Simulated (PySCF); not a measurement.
# Ways to converge the SCF of LiSi (quartet)

The same problem is solved with other solver options, one edit a run.

Method: method and basis as typed in the scripts; program: PySCF 2.14.0.

3 further runs of the same task are left out: 3 that didn't finish.

### 1 Starting geometry

LiSi (quartet): 2 atoms, charge 0, spin multiplicity 4.

Bond lengths: Li1–Si2 2.760 Å.

### 2 The run that the others are compared with

Contents of input.py:

```python
from pyscf import gto, scf, mcscf, mrpt

mol = gto.M(
    atom='Li 0 0 0; Si 0 0 2.76',
    basis='jorge-dzp',
    charge=0,
    spin=3,
    verbose=4,
)
mf = scf.ROHF(mol)
mf.kernel()
mc = mcscf.CASSCF(mf, 5, 5)
mc.kernel()
mc.analyze()
mrpt.NEVPT(mc).kernel()
mf.dip_moment()
print('orbital energies (hartree):', mf.mo_energy[..., max(0, mol.nelec[1]-3):mol.nelec[0]+3].round(4))
```

Run with:

```
OMP_NUM_THREADS=1 python input.py
```

Its log is not repeated here.

In short: E(SCF) = -296.318112 Eh, 12 cycles, E(CAS) − E(SCF) = -0.01134 Eh, NEVPT2 = -0.13853 Eh, μ = 7.73 D (of the SCF density).

The bond length is a typed value, not an optimised one. The quartet is typed in the script; nothing here shows that it is the ground state.

### 3 Point-group symmetry on

Run 1 changes point-group symmetry: off → on.

Edit input.py of step 2 so:

```diff
@@ -7,2 +7,3 @@
     spin=3,
+    symmetry=True,
     verbose=4,
```

Run with:

```
OMP_NUM_THREADS=1 python input.py
```

What it wrote:

```text
PySCF version 2.14.0

[INPUT] verbose = 4
[INPUT] num. atoms = 2
[INPUT] num. electrons = 17
[INPUT] charge = 0
[INPUT] spin (= nelec alpha-beta = 2S) = 3
[INPUT] symmetry True subgroup None
[INPUT] Mole.unit = angstrom
[INPUT] Symbol           X                Y                Z      unit          X                Y                Z       unit  Magmom
[INPUT]  1 Li     0.000000000000   0.000000000000   0.000000000000 AA    0.000000000000   0.000000000000   0.000000000000 Bohr   0.0
[INPUT]  2 Si     0.000000000000   0.000000000000   2.760000000000 AA    0.000000000000   0.000000000000   5.215644103800 Bohr   0.0

nuclear repulsion = 8.05269668791304
point group symmetry = Coov
symmetry origin: [0.         0.         4.29523632]
symmetry axis x: [1. 0. 0.]
symmetry axis y: [0. 1. 0.]
symmetry axis z: [0. 0. 1.]
num. orbitals of irrep A1 = 19
num. orbitals of irrep E1x = 8
num. orbitals of irrep E1y = 8
num. orbitals of irrep E2x = 2
num. orbitals of irrep E2y = 2
number of shells = 19
number of NR pGTOs = 73
number of NR cGTOs = 39
basis = jorge-dzp
ecp = {}

******** <class 'pyscf.scf.hf_symm.SymAdaptedROHF'> ********
method = SymAdaptedROHF
initial guess = minao
damping factor = 0
level_shift factor = 0
DIIS = <class 'pyscf.scf.diis.CDIIS'>
diis_start_cycle = 1
diis_space = 8
diis_damp = 0
SCF conv_tol = 1e-09
SCF conv_tol_grad = None
SCF max_cycles = 50
direct_scf = True
direct_scf_tol = 1e-13
num. doubly occ = 7  num. singly occ = 3
Freeze 0 electrons in irreps []
    17 free electrons in irreps A1 E1x E1y E2x E2y
Set gradient conv threshold to 3.16228e-05
init E= -296.032296274551
HOMO (E1y) = -0.0692465622353611  LUMO (A1) = -0.0152974765888558
cycle= 1 E= -296.302257480352  delta_E= -0.27  |g|= 0.088  |ddm|= 0.921
HOMO (E1y) = -0.101897422627679  LUMO (A1) = 0.00308037148669924
cycle= 2 E= -296.315455134465  delta_E= -0.0132  |g|= 0.0543  |ddm|= 0.399
HOMO (E1y) = -0.0657490861378616  LUMO (A1) = -0.00379843273485392
cycle= 3 E= -296.317581875643  delta_E= -0.00213  |g|= 0.0158  |ddm|= 0.127
HOMO (E1y) = -0.0591780455881836  LUMO (A1) = -0.00713277674101676
cycle= 4 E= -296.317985184506  delta_E= -0.000403  |g|= 0.00725  |ddm|= 0.0711
HOMO (E1y) = -0.0571155119812268  LUMO (A1) = -0.0100415655732036
cycle= 5 E= -296.318079113583  delta_E= -9.39e-05  |g|= 0.00254  |ddm|= 0.0317
HOMO (E1y) = -0.0583700136702232  LUMO (A1) = -0.0095671173974381
cycle= 6 E= -296.318098135279  delta_E= -1.9e-05  |g|= 0.00135  |ddm|= 0.0127
HOMO (E1y) = -0.0579137207863361  LUMO (A1) = -0.00992955594342959
cycle= 7 E= -296.318107072135  delta_E= -8.94e-06  |g|= 0.000746  |ddm|= 0.0085
HOMO (E1y) = -0.0577442523821259  LUMO (A1) = -0.00994638319103558
cycle= 8 E= -296.318110535353  delta_E= -3.46e-06  |g|= 0.000394  |ddm|= 0.00551
HOMO (E1y) = -0.0577748524678348  LUMO (A1) = -0.0100148886755989
cycle= 9 E= -296.3181116208  delta_E= -1.09e-06  |g|= 0.000141  |ddm|= 0.00349
HOMO (E1y) = -0.0577444756712606  LUMO (A1) = -0.00997987391292554
cycle= 10 E= -296.318111738004  delta_E= -1.17e-07  |g|= 3.78e-05  |ddm|= 0.000937
HOMO (E1y) = -0.0577308760575579  LUMO (A1) = -0.00997555962656804
cycle= 11 E= -296.318111744158  delta_E= -6.15e-09  |g|= 1.05e-05  |ddm|= 0.000289
HOMO (E1y) = -0.057735478356749  LUMO (A1) = -0.00997355303360337
cycle= 12 E= -296.318111744465  delta_E= -3.07e-10  |g|= 2.26e-06  |ddm|= 7.35e-05
HOMO (E1y) = -0.0577344350155657  LUMO (A1) = -0.00997345173091446
Extra cycle  E= -296.318111744473  delta_E= -7.9e-12  |g|= 1.09e-06  |ddm|= 1.21e-05
converged SCF energy = -296.318111744473

******** <class 'pyscf.mcscf.mc1step_symm.SymAdaptedCASSCF'> ********
CAS (4e+1e, 5o), ncore = 6, nvir = 28
max_cycle_macro = 50
max_cycle_micro = 4
conv_tol = 1e-07
conv_tol_grad = None
orbital rotation max_stepsize = 0.02
orbital rotation threshold for CI restart = 0.01
augmented hessian ah_max_cycle = 30
augmented hessian ah_conv_tol = 1e-12
augmented hessian ah_linear dependence = 1e-14
augmented hessian ah_level shift = 1e-08
augmented hessian ah_start_tol = 2.5
augmented hessian ah_start_cycle = 3
augmented hessian ah_grad_trust_region = 3
kf_trust_region = 3
kf_interval = 4
ci_response_space = 4
ci_grad_trust_region = 3
with_dep4 0
natorb = False
canonicalization = True
sorting_mo_energy = False
ao2mo_level = 2
internal_rotation = False
******** <class 'pyscf.fci.direct_spin1_symm.FCISolver'> ********
max. cycles = 50
conv_tol = 1e-08
davidson only = False
linear dependence = 1e-12
level shift = 0.001
max iter space = 12
nroots = 1
pspace_size = 400
spin = None
CI wfn symmetry = None
Symmetries of active orbitals: A1 A1 E1x E1y A1
Active space CI wfn symmetry = A2
CASCI E = -296.318549499871  S^2 = 3.7500000
Set conv_tol_grad to 0.000316228
macro iter   1 ( 21 JK    4 micro), CASSCF E = -296.323275738623  dE = -4.72623875e-03  S^2 = 3.7500000
               |grad[o]|=0.00219  |grad[c]|=0.0105  |ddm|=0.0176  |maxRot[o]|=0.306
macro iter   2 ( 21 JK    4 micro), CASSCF E = -296.328366723855  dE = -5.09098523e-03  S^2 = 3.7500000
               |grad[o]|=0.00851  |grad[c]|=0.00594  |ddm|=0.0169  |maxRot[o]|=0.306
macro iter   3 ( 16 JK    4 micro), CASSCF E = -296.329445610742  dE = -1.07888689e-03  S^2 = 3.7500000
               |grad[o]|=0.00507  |grad[c]|=0.00237  |ddm|=0.00962  |maxRot[o]|=0.206
macro iter   4 ( 10 JK    4 micro), CASSCF E = -296.329451695985  dE = -6.08524346e-06  S^2 = 3.7500000
               |grad[o]|=0.000865  |grad[c]|=0.000126  |ddm|=0.00327  |maxRot[o]|=0.0122
macro iter   5 (  3 JK    1 micro), CASSCF E = -296.329451701516  dE = -5.53058044e-09  S^2 = 3.7500000
               |grad[o]|=3.49e-05  |grad[c]|=3.33e-05  |ddm|=6.84e-05  |maxRot[o]|=0.000149
1-step CASSCF converged in   5 macro ( 71 JK  17 micro) steps
CASSCF canonicalization
Density matrix diagonal elements [1.97878552 0.99993053 1.         1.         0.02128395]
CASSCF energy = -296.329451701516
CASCI E = -296.329451701516  E(CI) = -4.68958261536699  S^2 = 3.7500000
Natural occ [1.97890965 0.99999168 1.         1.         0.02109867]
Natural orbital (expansion on meta-Lowdin AOs) in CAS space
               #1        #2        #3        #4        #5
0 Li 1s         -0.00512   0.00537   0.00000   0.00000  -0.00262
0 Li 2s         -0.25353   0.39147   0.00000   0.00000  -0.35694
0 Li 3s          0.00836  -0.04301  -0.00000  -0.00000   0.20769
0 Li 4s         -0.00674   0.04310  -0.00000  -0.00000  -0.18934
0 Li 2px        -0.00000   0.00000   0.16670  -0.00000  -0.00000
0 Li 2py        -0.00000   0.00000  -0.00000   0.16670  -0.00000
0 Li 2pz         0.06107  -0.11706  -0.00000  -0.00000   0.26277
0 Li 3px         0.00000  -0.00000  -0.00749  -0.00000   0.00000
0 Li 3py        -0.00000   0.00000   0.00000  -0.00749  -0.00000
0 Li 3pz        -0.01537   0.07934  -0.00000   0.00000  -0.25741
0 Li 3dxy        0.00000  -0.00000   0.00000  -0.00000   0.00000
0 Li 3dyz       -0.00000   0.00000  -0.00000   0.04488  -0.00000
0 Li 3dz^2       0.00285   0.00711  -0.00000  -0.00000   0.05450
0 Li 3dxz        0.00000  -0.00000   0.04488  -0.00000   0.00000
0 Li 3dx2-y2    -0.00000   0.00000   0.00000   0.00000  -0.00000
1 Si 1s         -0.00030   0.00002   0.00000   0.00000  -0.00003
1 Si 2s         -0.02271  -0.00194   0.00000   0.00000   0.00074
1 Si 3s          0.96099   0.17830   0.00000   0.00000  -0.11240
1 Si 4s         -0.04306   0.01551  -0.00000   0.00000   0.05885
1 Si 5s         -0.00939   0.00574   0.00000  -0.00000   0.02026
1 Si 6s         -0.01790   0.00610   0.00000  -0.00000   0.01667
1 Si 7s         -0.00031   0.00060   0.00000  -0.00000   0.00624
1 Si 2px         0.00000   0.00000  -0.00106   0.00000   0.00000
1 Si 2py         0.00000   0.00000   0.00000  -0.00106   0.00000
1 Si 2pz         0.00483  -0.00109   0.00000   0.00000  -0.00053
1 Si 3px         0.00000   0.00000   0.97871   0.00000   0.00000
1 Si 3py         0.00000   0.00000   0.00000   0.97871   0.00000
1 Si 3pz        -0.06828   0.88532   0.00000   0.00000   0.30716
1 Si 4px        -0.00000   0.00000  -0.10477   0.00000   0.00000
1 Si 4py        -0.00000   0.00000   0.00000  -0.10477  -0.00000
1 Si 4pz         0.00734  -0.06268  -0.00000   0.00000   0.07244
1 Si 5px         0.00000  -0.00000  -0.00171   0.00000   0.00000
1 Si 5py        -0.00000  -0.00000   0.00000  -0.00171   0.00000
1 Si 5pz         0.00265  -0.00797  -0.00000  -0.00000   0.01846
1 Si 3dxy        0.00000  -0.00000  -0.00000   0.00000   0.00000
1 Si 3dyz        0.00000  -0.00000   0.00000  -0.03589   0.00000
1 Si 3dz^2       0.02421  -0.05547  -0.00000   0.00000   0.73387
1 Si 3dxz       -0.00000   0.00000  -0.03589   0.00000   0.00000
1 Si 3dx2-y2    -0.00000   0.00000  -0.00000   0.00000  -0.00000
<mo_coeff-mcscf|mo_coeff-hf>  1      1        0.99999999
<mo_coeff-mcscf|mo_coeff-hf>  2      2        0.99998362
<mo_coeff-mcscf|mo_coeff-hf>  3      3        0.99998923
<mo_coeff-mcscf|mo_coeff-hf>  4      4        0.99999999
<mo_coeff-mcscf|mo_coeff-hf>  5      5        0.99999999
<mo_coeff-mcscf|mo_coeff-hf>  6      6        0.99999985
<mo_coeff-mcscf|mo_coeff-hf>  7      7        0.99996907
<mo_coeff-mcscf|mo_coeff-hf>  8      8        0.99985364
<mo_coeff-mcscf|mo_coeff-hf>  9      9        0.99994795
<mo_coeff-mcscf|mo_coeff-hf>  10     10       0.99994795
<mo_coeff-mcscf|mo_coeff-hf>  11     18       0.58095920
<mo_coeff-mcscf|mo_coeff-hf>  11     23       0.49956325
<mo_coeff-mcscf|mo_coeff-hf>  11     24      -0.44953585
<mo_coeff-mcscf|mo_coeff-hf>  12     12       0.99997998
<mo_coeff-mcscf|mo_coeff-hf>  13     13       0.99997998
<mo_coeff-mcscf|mo_coeff-hf>  14     11      -0.97258030
<mo_coeff-mcscf|mo_coeff-hf>  15     15       0.99998971
<mo_coeff-mcscf|mo_coeff-hf>  16     16       0.99998971
<mo_coeff-mcscf|mo_coeff-hf>  17     14       0.99313846
<mo_coeff-mcscf|mo_coeff-hf>  18     17       0.98702030
<mo_coeff-mcscf|mo_coeff-hf>  19     19       0.99999994
<mo_coeff-mcscf|mo_coeff-hf>  20     20       0.99999994
<mo_coeff-mcscf|mo_coeff-hf>  21     21       0.99999648
<mo_coeff-mcscf|mo_coeff-hf>  22     22       0.99999648
<mo_coeff-mcscf|mo_coeff-hf>  23     18      -0.70763620
<mo_coeff-mcscf|mo_coeff-hf>  23     23       0.68136282
<mo_coeff-mcscf|mo_coeff-hf>  24     23       0.48771204
<mo_coeff-mcscf|mo_coeff-hf>  24     24       0.80974378
<mo_coeff-mcscf|mo_coeff-hf>  25     25       0.99998272
<mo_coeff-mcscf|mo_coeff-hf>  26     26       0.99998272
<mo_coeff-mcscf|mo_coeff-hf>  27     27       0.97672646
<mo_coeff-mcscf|mo_coeff-hf>  28     28       0.99999994
<mo_coeff-mcscf|mo_coeff-hf>  29     29       0.99999994
<mo_coeff-mcscf|mo_coeff-hf>  30     30       0.99997670
<mo_coeff-mcscf|mo_coeff-hf>  31     31       0.99997670
<mo_coeff-mcscf|mo_coeff-hf>  32     32       0.92349726
<mo_coeff-mcscf|mo_coeff-hf>  33     33       0.99995820
<mo_coeff-mcscf|mo_coeff-hf>  34     34       0.99999998
<mo_coeff-mcscf|mo_coeff-hf>  35     35       0.99999998
<mo_coeff-mcscf|mo_coeff-hf>  36     36       0.99988893
<mo_coeff-mcscf|mo_coeff-hf>  37     37       0.99999976
<mo_coeff-mcscf|mo_coeff-hf>  38     38       1.00000000
<mo_coeff-mcscf|mo_coeff-hf>  39     39       1.00000000
** Largest CI components **
  [alpha occ-orbitals] [beta occ-orbitals]            CI coefficient
  [0 1 2 3]            [0]                            -0.990069542417
  [0 2 3 4]            [1]                             0.107582652496
 ** Mulliken pop on meta-lowdin orthogonal AOs  **
 ** Mulliken pop  **
pop of  0 Li 1s           1.99974
pop of  0 Li 2s           0.28350
pop of  0 Li 3s           0.00290
pop of  0 Li 4s           0.00270
pop of  0 Li 2px          0.02779
pop of  0 Li 2py          0.02779
pop of  0 Li 2pz          0.02255
pop of  0 Li 3px          0.00006
pop of  0 Li 3py          0.00006
pop of  0 Li 3pz          0.00817
pop of  0 Li 3dxy         0.00000
pop of  0 Li 3dyz         0.00201
pop of  0 Li 3dz^2        0.00013
pop of  0 Li 3dxz         0.00201
pop of  0 Li 3dx2-y2      0.00000
pop of  1 Si 1s           1.99996
pop of  1 Si 2s           1.99993
pop of  1 Si 3s           1.86060
pop of  1 Si 4s           0.00404
pop of  1 Si 5s           0.00022
pop of  1 Si 6s           0.00071
pop of  1 Si 7s           0.00001
pop of  1 Si 2px          2.00000
pop of  1 Si 2py          2.00000
pop of  1 Si 2pz          1.99999
pop of  1 Si 3px          0.95788
pop of  1 Si 3py          0.95788
pop of  1 Si 3pz          0.79501
pop of  1 Si 4px          0.01098
pop of  1 Si 4py          0.01098
pop of  1 Si 4pz          0.00415
pop of  1 Si 5px          0.00000
pop of  1 Si 5py          0.00000
pop of  1 Si 5pz          0.00009
pop of  1 Si 3dxy         0.00000
pop of  1 Si 3dyz         0.00129
pop of  1 Si 3dz^2        0.01560
pop of  1 Si 3dxz         0.00129
pop of  1 Si 3dx2-y2      0.00000
 ** Mulliken atomic charges  **
charge of    0Li =      0.62059
charge of    1Si =     -0.62059
Mulliken spin population analysis on meta-Lowdin AOs:
 ** Mulliken pop on meta-lowdin orthogonal AOs  **
 ** Mulliken pop  **
pop of  0 Li 1s           0.00003
pop of  0 Li 2s           0.15411
pop of  0 Li 3s           0.00263
pop of  0 Li 4s           0.00251
pop of  0 Li 2px          0.02762
pop of  0 Li 2py          0.02762
pop of  0 Li 2pz          0.01483
pop of  0 Li 3px          0.00006
pop of  0 Li 3py          0.00006
pop of  0 Li 3pz          0.00747
pop of  0 Li 3dxy         0.00000
pop of  0 Li 3dyz         0.00200
pop of  0 Li 3dz^2        0.00010
pop of  0 Li 3dxz         0.00200
pop of  0 Li 3dx2-y2      0.00000
pop of  1 Si 1s           0.00000
pop of  1 Si 2s           0.00001
pop of  1 Si 3s           0.04760
pop of  1 Si 4s           0.00035
pop of  1 Si 5s           0.00004
pop of  1 Si 6s           0.00005
pop of  1 Si 7s           0.00000
pop of  1 Si 2px          0.00000
pop of  1 Si 2py          0.00000
pop of  1 Si 2pz          0.00000
pop of  1 Si 3px          0.95193
pop of  1 Si 3py          0.95193
pop of  1 Si 3pz          0.76583
pop of  1 Si 4px          0.01091
pop of  1 Si 4py          0.01091
pop of  1 Si 4pz          0.00396
pop of  1 Si 5px          0.00000
pop of  1 Si 5py          0.00000
pop of  1 Si 5pz          0.00007
pop of  1 Si 3dxy         0.00000
pop of  1 Si 3dyz         0.00128
pop of  1 Si 3dz^2        0.01281
pop of  1 Si 3dxz         0.00128
pop of  1 Si 3dx2-y2      0.00000
 ** Mulliken atomic charges  **
charge of    0Li =      2.75897
charge of    1Si =     11.24103
spop of 0 Li 1s         0.00003
spop of 0 Li 2s         0.15411
spop of 0 Li 3s         0.00263
spop of 0 Li 4s         0.00251
spop of 0 Li 2px        0.02762
spop of 0 Li 2py        0.02762
spop of 0 Li 2pz        0.01483
spop of 0 Li 3px        0.00006
spop of 0 Li 3py        0.00006
spop of 0 Li 3pz        0.00747
spop of 0 Li 3dxy       0.00000
spop of 0 Li 3dyz       0.00200
spop of 0 Li 3dz^2      0.00010
spop of 0 Li 3dxz       0.00200
spop of 0 Li 3dx2-y2    0.00000
spop of 1 Si 1s         0.00000
spop of 1 Si 2s         0.00001
spop of 1 Si 3s         0.04760
spop of 1 Si 4s         0.00035
spop of 1 Si 5s         0.00004
spop of 1 Si 6s         0.00005
spop of 1 Si 7s         0.00000
spop of 1 Si 2px        0.00000
spop of 1 Si 2py        0.00000
spop of 1 Si 2pz        0.00000
spop of 1 Si 3px        0.95193
spop of 1 Si 3py        0.95193
spop of 1 Si 3pz        0.76583
spop of 1 Si 4px        0.01091
spop of 1 Si 4py        0.01091
spop of 1 Si 4pz        0.00396
spop of 1 Si 5px        0.00000
spop of 1 Si 5py        0.00000
spop of 1 Si 5pz        0.00007
spop of 1 Si 3dxy       0.00000
spop of 1 Si 3dyz       0.00128
spop of 1 Si 3dz^2      0.01281
spop of 1 Si 3dxz       0.00128
spop of 1 Si 3dx2-y2    0.00000
Mulliken atomic spins:
spin of  0Li =      0.24103
spin of  1Si =      2.75897

******** <class 'pyscf.mrpt.nevpt2.NEVPT'> ********
NEVPT2 (4e+1e, 5o), ncore = 6, nvir = 28
root = 0
Natural occ [1.97890965 0.99999168 1.         1.         0.02109867]
Natural orbital (expansion on meta-Lowdin AOs) in CAS space
               #1        #2        #3        #4        #5
0 Li 1s         -0.00512   0.00537   0.00000   0.00000  -0.00262
0 Li 2s         -0.25353   0.39147   0.00000   0.00000  -0.35694
0 Li 3s          0.00836  -0.04301  -0.00000  -0.00000   0.20769
0 Li 4s         -0.00674   0.04310  -0.00000  -0.00000  -0.18934
0 Li 2px        -0.00000   0.00000   0.16670  -0.00000  -0.00000
0 Li 2py        -0.00000   0.00000  -0.00000   0.16670  -0.00000
0 Li 2pz         0.06107  -0.11706  -0.00000  -0.00000   0.26277
0 Li 3px         0.00000  -0.00000  -0.00749  -0.00000   0.00000
0 Li 3py        -0.00000   0.00000   0.00000  -0.00749  -0.00000
0 Li 3pz        -0.01537   0.07934  -0.00000   0.00000  -0.25741
0 Li 3dxy        0.00000  -0.00000   0.00000  -0.00000   0.00000
0 Li 3dyz       -0.00000   0.00000  -0.00000   0.04488  -0.00000
0 Li 3dz^2       0.00285   0.00711  -0.00000  -0.00000   0.05450
0 Li 3dxz        0.00000  -0.00000   0.04488  -0.00000   0.00000
0 Li 3dx2-y2    -0.00000   0.00000   0.00000   0.00000  -0.00000
1 Si 1s         -0.00030   0.00002   0.00000   0.00000  -0.00003
1 Si 2s         -0.02271  -0.00194   0.00000   0.00000   0.00074
1 Si 3s          0.96099   0.17830   0.00000   0.00000  -0.11240
1 Si 4s         -0.04306   0.01551  -0.00000   0.00000   0.05885
1 Si 5s         -0.00939   0.00574   0.00000  -0.00000   0.02026
1 Si 6s         -0.01790   0.00610   0.00000  -0.00000   0.01667
1 Si 7s         -0.00031   0.00060   0.00000  -0.00000   0.00624
1 Si 2px         0.00000   0.00000  -0.00106   0.00000   0.00000
1 Si 2py         0.00000   0.00000   0.00000  -0.00106   0.00000
1 Si 2pz         0.00483  -0.00109   0.00000   0.00000  -0.00053
1 Si 3px         0.00000   0.00000   0.97871   0.00000   0.00000
1 Si 3py         0.00000   0.00000   0.00000   0.97871   0.00000
1 Si 3pz        -0.06828   0.88532   0.00000   0.00000   0.30716
1 Si 4px        -0.00000   0.00000  -0.10477   0.00000   0.00000
1 Si 4py        -0.00000   0.00000   0.00000  -0.10477  -0.00000
1 Si 4pz         0.00734  -0.06268  -0.00000   0.00000   0.07244
1 Si 5px         0.00000  -0.00000  -0.00171   0.00000   0.00000
1 Si 5py        -0.00000  -0.00000   0.00000  -0.00171   0.00000
1 Si 5pz         0.00265  -0.00797  -0.00000  -0.00000   0.01846
1 Si 3dxy        0.00000  -0.00000  -0.00000   0.00000   0.00000
1 Si 3dyz        0.00000  -0.00000   0.00000  -0.03589   0.00000
1 Si 3dz^2       0.02421  -0.05547  -0.00000   0.00000   0.73387
1 Si 3dxz       -0.00000   0.00000  -0.03589   0.00000   0.00000
1 Si 3dx2-y2    -0.00000   0.00000  -0.00000   0.00000  -0.00000
<CAS-nat-orb|mo-hf>  7      7        0.99992101
<CAS-nat-orb|mo-hf>  8      8        0.99988167
<CAS-nat-orb|mo-hf>  9      9        0.99994795
<CAS-nat-orb|mo-hf>  10     10       0.99994795
<CAS-nat-orb|mo-hf>  11     18       0.58093700
<CAS-nat-orb|mo-hf>  11     23       0.49948629
<CAS-nat-orb|mo-hf>  11     24      -0.44961018
Sr    (-1)',   E = -0.02892086670137
Si    (+1)',   E = -0.00003844046397
Sijrs (0)  ,   E = -0.07353804933826
Sijr  (+1) ,   E = -0.00587300022851
Srsi  (-1) ,   E = -0.00662861122009
Srs   (-2) ,   E = -0.02207791015039
Sij   (+2) ,   E = -0.00013978092133
Sir   (0)' ,   E = -0.00133080945188
Nevpt2 Energy = -0.138547468475809
Dipole moment(X, Y, Z, Debye):  0.00000,  0.00000, -7.73311
orbital energies (hartree): [-4.1695 -2.5249 -0.4811 -0.0916 -0.0577 -0.0577 -0.01    0.0413  0.0413]
```

It took 3.1 s on 1 thread of Arm Neoverse N1, shared host.

This run: E(SCF) = -296.318112 Eh (no change), 12 cycles, E(CAS) − E(SCF) = -0.01134 Eh, NEVPT2 = -0.13855 Eh, μ = 7.73 D (of the SCF density).

Natural occupations of the active orbitals: 1.98, 1.00, 1.00, 1.00, 0.02. All lie within 0.1 of a whole number.

[end of part 1 of 4]
